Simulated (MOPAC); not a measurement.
# One shape, several levels: C4H5 (SMILES C[C]1C=C1)

Wanted: a comparison of 6 runs (AM1, PM3, PM6, PM6-D3H4, PM7, RM1) of C4H5. 

Program for the calculation: MOPAC 23.2.5.

8 further runs of the same task are left out: 1 that didn't finish, 7 set aside as unsound or not needed.

### Step 1. The structure to begin with

C4H5 has 9 atoms, charge 0, and is taken as a doublet. As SMILES, `C[C]1C=C1`. Geometry: relaxed at GFN2-xTB.

Bond lengths: C1–C2 1.490 Å, C2–C3 1.470 Å, C2–C4 1.470 Å, C3–C4 1.323 Å, C1–H5 1.089 Å, C1–H6 1.089 Å, C1–H7 1.097 Å, C3–H8 1.064 Å, C4–H9 1.064 Å. Some angles: C1–C2–C3 130.4°, C1–C2–C4 130.5°, C3–C2–C4 53.5°, C2–C3–C4 63.2°, C2–C4–C3 63.3°, C2–C1–H5 110.1°, C2–C1–H6 110.1°, C2–C1–H7 111.8°, C2–C3–H8 149.0°, C4–C3–H8 147.7°.

### Step 2. Energy and gradient at AM1 (run 1)

The input, run.mop:

```
AM1 DOUBLET DISP BONDS 1SCF GRADIENTS THREADS=1 AUX(PRECISION=6)


C 0.388380 1 1.129750 1 -0.526590 1
C -0.478280 1 -0.060290 1 -0.297450 1
C -0.122960 1 -1.453780 1 0.007370 1
C -0.787770 1 -0.790680 1 0.939680 1
H 0.715340 1 1.160600 1 -1.564840 1
H -0.164370 1 2.043020 1 -0.311480 1
H 1.280670 1 1.112500 1 0.111460 1
H 0.368680 1 -2.353000 1 -0.278620 1
H -1.199690 1 -0.788120 1 1.920480 1
```

Launch:

```
$ mopac run.mop
```

run.out:

```text
MOPAC v23.2.5
AM1 CALCULATION RESULTS
[...]
           Empirical Formula: C4 H5  =     9 atoms
      MOLECULAR POINT GROUP   :   Cs
[...]
     SCF FIELD WAS ACHIEVED
[...]
                              SUM =        106.48431 KCAL/MOL = FINAL HEAT OF FORMATION
          TOTAL ENERGY            =       -576.56646 EV
          ELECTRONIC ENERGY       =      -1797.40034 EV
          CORE-CORE REPULSION     =       1220.83388 EV
          COSMO AREA              =        101.49 SQUARE ANGSTROMS
          COSMO VOLUME            =         85.75 CUBIC ANGSTROMS
          GRADIENT NORM           =         95.15629          =       31.71876 PER ATOM
          IONIZATION POTENTIAL    =          8.589882 EV
          ALPHA SOMO LUMO (EV)    =         -8.590  0.761
          BETA  SOMO LUMO (EV)    =        -10.978  0.959
          NO. OF ALPHA ELECTRONS  =         11
          NO. OF BETA  ELECTRONS  =         10
          MOLECULAR WEIGHT        =         53.0835         POINT GROUP:  Cs
[...]
              NET ATOMIC CHARGES AND DIPOLE CONTRIBUTIONS
  ATOM NO.   TYPE          CHARGE      No. of ELECS.   s-Pop       p-Pop
    1          C          -0.162262        4.1623     1.20294     2.95932
    2          C          -0.126243        4.1262     1.30905     2.81719
    3          C          -0.163991        4.1640     1.25505     2.90894
    4          C          -0.163683        4.1637     1.25490     2.90878
    5          H           0.086504        0.9135     0.91350
    6          H           0.086397        0.9136     0.91360
    7          H           0.078018        0.9220     0.92198
    8          H           0.182679        0.8173     0.81732
    9          H           0.182581        0.8174     0.81742
 DIPOLE           X         Y         Z       TOTAL
 POINT-CHG.     0.684    -0.086     0.548     0.881
 HYBRID         0.264    -0.276     0.385     0.542
 SUM            0.948    -0.363     0.933     1.379
[...]
                    (S**2)  =    0.758449
[...]
 * JOB ENDED NORMALLY *
[...]
```

It took 0.04 s on 1 thread of Intel Xeon 6975P-C (Granite Rapids), shared host.

### Step 3. Energy and forces at PM3 (run 2)

The input, run.mop:

```
bonds doublet gradients disp 1scf pm3 aux(precision=9) threads=1


C      0.388380 +1     1.129750 +1    -0.526590 +1
C     -0.478280 +1    -0.060290 +1    -0.297450 +1
C     -0.122960 +1    -1.453780 +1     0.007370 +1
C     -0.787770 +1    -0.790680 +1     0.939680 +1
H      0.715340 +1     1.160600 +1    -1.564840 +1
H     -0.164370 +1     2.043020 +1    -0.311480 +1
H      1.280670 +1     1.112500 +1     0.111460 +1
H      0.368680 +1    -2.353000 +1    -0.278620 +1
H     -1.199690 +1    -0.788120 +1     1.920480 +1
```

Launch:

```
$ mopac run.mop
```

run.out:

```text
MOPAC v23.2.5
PM3 CALCULATION RESULTS
[...]
           Empirical Formula: C4 H5  =     9 atoms
      MOLECULAR POINT GROUP   :   Cs
[...]
     SCF FIELD WAS ACHIEVED
[...]
                              SUM =         94.62870 KCAL/MOL = FINAL HEAT OF FORMATION
          TOTAL ENERGY            =       -547.12153 EV
          ELECTRONIC ENERGY       =      -1747.86577 EV
          CORE-CORE REPULSION     =       1200.74424 EV
          COSMO AREA              =        101.49 SQUARE ANGSTROMS
          COSMO VOLUME            =         85.75 CUBIC ANGSTROMS
          GRADIENT NORM           =         78.76029          =       26.25343 PER ATOM
          IONIZATION POTENTIAL    =          8.711828 EV
          ALPHA SOMO LUMO (EV)    =         -8.712  0.599
          BETA  SOMO LUMO (EV)    =        -11.058  0.765
          NO. OF ALPHA ELECTRONS  =         11
          NO. OF BETA  ELECTRONS  =         10
          MOLECULAR WEIGHT        =         53.0835         POINT GROUP:  Cs
[...]
              NET ATOMIC CHARGES AND DIPOLE CONTRIBUTIONS
  ATOM NO.   TYPE          CHARGE      No. of ELECS.   s-Pop       p-Pop
    1          C          -0.049728        4.0497     1.11829     2.93144
    2          C          -0.126224        4.1262     1.30816     2.81806
    3          C          -0.137057        4.1371     1.22012     2.91694
    4          C          -0.136759        4.1368     1.21998     2.91678
    5          H           0.047605        0.9524     0.95239
    6          H           0.047491        0.9525     0.95251
    7          H           0.040290        0.9597     0.95971
    8          H           0.157240        0.8428     0.84276
    9          H           0.157143        0.8429     0.84286
 DIPOLE           X         Y         Z       TOTAL
 POINT-CHG.     0.542    -0.182     0.516     0.770
 HYBRID         0.327    -0.280     0.432     0.610
 SUM            0.869    -0.462     0.948     1.366
[...]
                    (S**2)  =    0.762174
[...]
 * JOB ENDED NORMALLY *
[...]
```

Run time: 0.02 s. Hardware: 1 thread of Intel Xeon 6975P-C (Granite Rapids), shared host.

Run 3 isn't shown in full; the table further down has it.

### Step 4. Energy and forces at PM6-D3H4 (run 4)

The input, input.mop:

```
PM6-D3H4 BONDS UHF 1SCF GRADIENTS DISP AUX(PRECISION=6) T=10M THREADS=1
job C4H5
C[C]1C=C1
C      0.388380 +1     1.129750 +1    -0.526590 +1
C     -0.478280 +1    -0.060290 +1    -0.297450 +1
C     -0.122960 +1    -1.453780 +1     0.007370 +1
C     -0.787770 +1    -0.790680 +1     0.939680 +1
H      0.715340 +1     1.160600 +1    -1.564840 +1
H     -0.164370 +1     2.043020 +1    -0.311480 +1
H      1.280670 +1     1.112500 +1     0.111460 +1
H      0.368680 +1    -2.353000 +1    -0.278620 +1
H     -1.199690 +1    -0.788120 +1     1.920480 +1
```

Launch:

```
$ mopac input.mop
```

input.out:

```text
MOPAC v23.2.5
PM6-D3H4 CALCULATION RESULTS
[...]
           Empirical Formula: C4 H5  =     9 atoms
      MOLECULAR POINT GROUP   :   Cs
[...]
     SCF FIELD WAS ACHIEVED
[...]
     *    WARNING - An energy term is incorrect or missing!
     *    FINAL HEAT OF FORMATION     =     94.18629 KCAL/MOL
     *    SUM OF CONTRIBUTIONS TO HoF =     94.13235 KCAL/MOL
     *                     DIFFERENCE =      0.05394 KCAL/MOL
          TOTAL ENERGY            =       -554.12547 EV
          ELECTRONIC ENERGY       =      -1813.77444 EV
          CORE-CORE REPULSION     =       1259.64897 EV
          COSMO AREA              =        101.49 SQUARE ANGSTROMS
          COSMO VOLUME            =         85.75 CUBIC ANGSTROMS
          GRADIENT NORM           =         87.86714          =       29.28905 PER ATOM
          IONIZATION POTENTIAL    =          8.567229 EV
          ALPHA SOMO LUMO (EV)    =         -8.567  0.580
          BETA  SOMO LUMO (EV)    =        -10.880  0.752
          NO. OF ALPHA ELECTRONS  =         11
[...]
              NET ATOMIC CHARGES AND DIPOLE CONTRIBUTIONS
  ATOM NO.   TYPE          CHARGE      No. of ELECS.   s-Pop       p-Pop
    1          C          -0.460891        4.4609     1.07701     3.38388
    2          C          -0.012924        4.0129     1.16235     2.85057
    3          C          -0.196784        4.1968     1.12711     3.06967
    4          C          -0.196463        4.1965     1.12700     3.06946
    5          H           0.164905        0.8351     0.83510
    6          H           0.164820        0.8352     0.83518
    7          H           0.160706        0.8393     0.83929
    8          H           0.188352        0.8116     0.81165
    9          H           0.188280        0.8117     0.81172
 DIPOLE           X         Y         Z       TOTAL
 POINT-CHG.     0.703     0.177     0.375     0.816
 HYBRID         0.332    -0.218     0.392     0.558
 SUM            1.036    -0.041     0.767     1.290
[...]
                    (S**2)  =    0.753962
[...]
 * JOB ENDED NORMALLY *
[...]
```

Wall time 0.04 s (1 thread of Intel Xeon 6975P-C (Granite Rapids), shared host).

Run 5 isn't shown in full; the table further down has it.

### Step 5. Energy and forces at RM1 (run 6)

The input, c4h5.mop:

```
1SCF CHARGE=0 GRADIENTS UHF BONDS DISP RM1 AUX(PRECISION=6) THREADS=1
C4H5

C      0.388380 +1     1.129750 +1    -0.526590 +1
C     -0.478280 +1    -0.060290 +1    -0.297450 +1
C     -0.122960 +1    -1.453780 +1     0.007370 +1
C     -0.787770 +1    -0.790680 +1     0.939680 +1
H      0.715340 +1     1.160600 +1    -1.564840 +1
H     -0.164370 +1     2.043020 +1    -0.311480 +1
H      1.280670 +1     1.112500 +1     0.111460 +1
H      0.368680 +1    -2.353000 +1    -0.278620 +1
H     -1.199690 +1    -0.788120 +1     1.920480 +1
```

Launch:

```
$ mopac c4h5.mop
```

c4h5.out:

```text
MOPAC v23.2.5
RM1 CALCULATION RESULTS
[...]
           Empirical Formula: C4 H5  =     9 atoms
      MOLECULAR POINT GROUP   :   Cs
[...]
     SCF FIELD WAS ACHIEVED
[...]
                              SUM =        100.10148 KCAL/MOL = FINAL HEAT OF FORMATION
          TOTAL ENERGY            =       -567.87070 EV
          ELECTRONIC ENERGY       =      -1812.76848 EV
          CORE-CORE REPULSION     =       1244.89778 EV
          COSMO AREA              =        101.49 SQUARE ANGSTROMS
          COSMO VOLUME            =         85.75 CUBIC ANGSTROMS
          GRADIENT NORM           =         71.94864          =       23.98288 PER ATOM
          IONIZATION POTENTIAL    =          8.417888 EV
          ALPHA SOMO LUMO (EV)    =         -8.418  0.994
          BETA  SOMO LUMO (EV)    =        -10.731  1.181
          NO. OF ALPHA ELECTRONS  =         11
          NO. OF BETA  ELECTRONS  =         10
          MOLECULAR WEIGHT        =         53.0835         POINT GROUP:  Cs
[...]
              NET ATOMIC CHARGES AND DIPOLE CONTRIBUTIONS
  ATOM NO.   TYPE          CHARGE      No. of ELECS.   s-Pop       p-Pop
    1          C          -0.129337        4.1293     1.14003     2.98931
    2          C          -0.101046        4.1010     1.28240     2.81865
    3          C          -0.149546        4.1495     1.21103     2.93851
    4          C          -0.149236        4.1492     1.21090     2.93834
    5          H           0.070628        0.9294     0.92937
    6          H           0.070527        0.9295     0.92947
    7          H           0.062846        0.9372     0.93715
    8          H           0.162625        0.8374     0.83738
    9          H           0.162539        0.8375     0.83746
 DIPOLE           X         Y         Z       TOTAL
 POINT-CHG.     0.569    -0.093     0.472     0.745
 HYBRID         0.317    -0.269     0.418     0.590
 SUM            0.886    -0.363     0.889     1.307
[...]
                    (S**2)  =    0.755418
[...]
 * JOB ENDED NORMALLY *
[...]
```

Wall time 0.04 s (1 thread of Intel Xeon 6975P-C (Granite Rapids), shared host).

### Step 6. All runs side by side

| run | level | heat of formation (kcal/mol) | dipole moment (D) | HOMO energy (eV) | LUMO energy (eV) | wall time |
| --- | --- | --- | --- | --- | --- | --- |
| 1 | AM1 | 106.48 | 1.38 | -8.59 | 0.76 | 0.04 s |
| 2 | PM3 | 94.63 | 1.37 | -8.71 | 0.60 | 0.02 s |
| 3 | PM6 | 88.94 | 1.29 | -8.57 | 0.58 | 0.04 s |
| 4 | PM6-D3H4 | 94.19 | 1.29 | -8.57 | 0.58 | 0.04 s |
| 5 | PM7 | 94.60 | 1.34 | -8.60 | 0.39 | 0.04 s |
| 6 | RM1 | 100.10 | 1.31 | -8.42 | 0.99 | 0.04 s |

### Step 7. Results

```
                                        quantity           value
                             run 6: total energy    -20.86886 Eh
                            run 6: dipole moment          1.31 D
               run 6: HOMO energy (over α and β)        -8.42 eV
               run 6: LUMO energy (over α and β)         0.99 eV
run 6: heat of formation at this unrelaxed shape  100.1 kcal/mol
                                     run 6: ⟨S²⟩           0.755
                 run 6: largest force on an atom      2.298 eV/Å
```

What this shows: The dipole moment (its size) runs from 1.29 D (PM6-D3H4) to 1.38 D (AM1). Force-field and semi-empirical energies have zeros of their own, so their totals don't compare. All runs together took 0.22 s, the longest 0.04 s.
